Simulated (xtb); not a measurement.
H₂O₂, charge -1, doublet, at the geometry of the source list (a state made from the parent by changing its charge; the spin is typed, not shown lowest); GFN2-xTB run with xtb.

The xtb input:
```
$ xtb mol.xyz --gfn 2 --chrg -1 --uhf 1 --etemp 5000 --json

# file mol.xyz
4

O     -0.63540000     0.00540000     0.31800000
O      0.63520000     0.01270000    -0.31820000
H     -1.23890000    -0.02600000    -0.43600000
H      1.23910000     0.00790000     0.43620000
```

Problem. Write the output that xtb gives for this input, abridged.

Solution. 
```
   ID    Z sym.   atoms
    1    8 O      1, 2
    2    1 H      3, 4

           -------------------------------------------------
          |                Calculation Setup                |
           -------------------------------------------------

           -------------------------------------------------
          |                 G F N 2 - x T B                 |
           -------------------------------------------------

          ...................................................
          :                      SETUP                      :
          :.................................................:
          :  # basis functions                  10          :
          :  # atomic orbitals                  10          :
          :  # shells                            6          :
          :  # electrons                        15          :
          :  max. iterations                   250          :
          :  Hamiltonian                  GFN2-xTB          :
          :  restarted?                      false          :
          :  GBSA solvation                  false          :
          :  PC potential                    false          :
          :  electronic temp.         5000.0000000     K    :
          :  accuracy                    1.0000000          :
          :  -> integral cutoff          0.2500000E+02      :
          :  -> integral neglect         0.1000000E-07      :
          :  -> SCF convergence          0.1000000E-05 Eh   :
          :  -> wf. convergence          0.1000000E-03 e    :
          :  Broyden damping             0.4000000          :
          :  net charge                         -1          :
          :  unpaired electrons                  1          :
          ...................................................

 iter      E             dE          RMSdq      gap      omega  full diag
   1     -9.0541170 -0.905412E+01  0.662E+00    6.01       0.0  T
   2     -9.0550792 -0.962199E-03  0.392E+00    5.85       1.0  T
   3     -9.0554406 -0.361477E-03  0.296E-01    5.64       1.0  T
   4     -9.0554821 -0.414928E-04  0.870E-02    5.71       1.0  T
   5     -9.0554860 -0.384949E-05  0.391E-02    5.69       1.3  T
   6     -9.0554863 -0.308093E-06  0.339E-03    5.69      14.8  T
   7     -9.0554863 -0.335968E-08  0.132E-03    5.69      37.8  T
   8     -9.0554863 -0.684265E-09  0.413E-05    5.69    1211.0  T
   9     -9.0554863 -0.319744E-13  0.285E-06    5.69   17555.6  T

   *** convergence criteria satisfied after 9 iterations ***

         :::::::::::::::::::::::::::::::::::::::::::::::::::::
         ::                     SUMMARY                     ::
         :::::::::::::::::::::::::::::::::::::::::::::::::::::
         :: total energy              -9.023043132664 Eh    ::
         :: gradient norm              0.715598315181 Eh/a0 ::
         :: HOMO-LUMO gap              5.690467937127 eV    ::
         ::.................................................::
         :: SCC energy                -9.055486284897 Eh    ::
         :: -> isotropic ES            0.269363109464 Eh    ::
         :: -> anisotropic ES         -0.031162769815 Eh    ::
         :: -> anisotropic XC         -0.011558481586 Eh    ::
         :: -> dispersion             -0.000709734552 Eh    ::
         :: repulsion energy           0.032443152234 Eh    ::
         :: add. restraining           0.000000000000 Eh    ::
         :: total charge              -1.000000000000 e     ::
         :::::::::::::::::::::::::::::::::::::::::::::::::::::

           -------------------------------------------------
          |                Property Printout                |
           -------------------------------------------------

    * Orbital Energies and Occupations

         #    Occupation            Energy/Eh            Energy/eV
      -------------------------------------------------------------
         1        2.0000           -0.3673926              -9.9973
         2        2.0000           -0.3616117              -9.8400
         3        2.0000           -0.2610590              -7.1038
         4        2.0000           -0.2355132              -6.4086
         5        2.0000           -0.1760711              -4.7911
         6        2.0000           -0.1681269              -4.5750
         7        1.9999           -0.0669035              -1.8205
         8        0.9987            0.2119882               5.7685 (HOMO)
         9        0.0013            0.4211091              11.4590 (LUMO)
        10        0.0002            0.4550710              12.3831
      -------------------------------------------------------------
                  HL-Gap            0.2091208 Eh            5.6905 eV
             Fermi-level            0.1941169 Eh            5.2822 eV

     #   Z          covCN         q      C6AA      α(0)
     1   8 O        1.736    -0.671    26.881     7.001
     2   8 O        1.736    -0.671    26.881     7.001
     3   1 H        0.805     0.171     1.283     1.779
     4   1 H        0.805     0.171     1.283     1.779

 Mol. C6AA /au·bohr⁶  :        158.766251
 Mol. C8AA /au·bohr⁸  :       2952.121761
 Mol. α(0) /au        :         17.559421

Wiberg/Mayer (AO) data.
largest (>0.10) Wiberg bond orders for each atom

 ---------------------------------------------------------------------------
     #   Z sym  total        # sym  WBO       # sym  WBO       # sym  WBO
 ---------------------------------------------------------------------------
     1   8 O    1.480 --     3 H    0.960     2 O    0.513
     2   8 O    1.480 --     4 H    0.960     1 O    0.513
     3   1 H    0.970 --     1 O    0.960
     4   1 H    0.970 --     2 O    0.960
 ---------------------------------------------------------------------------

Topologies differ in total number of bonds
Writing topology from bond orders to xtbtopo.mol

molecular dipole:
                 x           y           z       tot (Debye)
 q only:        0.000      -0.029       0.000
   full:        0.000      -0.037       0.000       0.094
molecular quadrupole (traceless):
                xx          xy          yy          xz          yz          zz
 q only:        0.064       0.022       0.158       2.439       0.022      -0.222
  q+dip:       -0.497       0.026       0.720       4.109       0.034      -0.222
   full:        0.508       0.044      -0.230       3.897       0.040      -0.278

           -------------------------------------------------
          | TOTAL ENERGY               -9.023043132664 Eh   |
          | GRADIENT NORM               0.715598315181 Eh/α |
          | HOMO-LUMO GAP               5.690467937127 eV   |
           -------------------------------------------------

normal termination of xtb
```
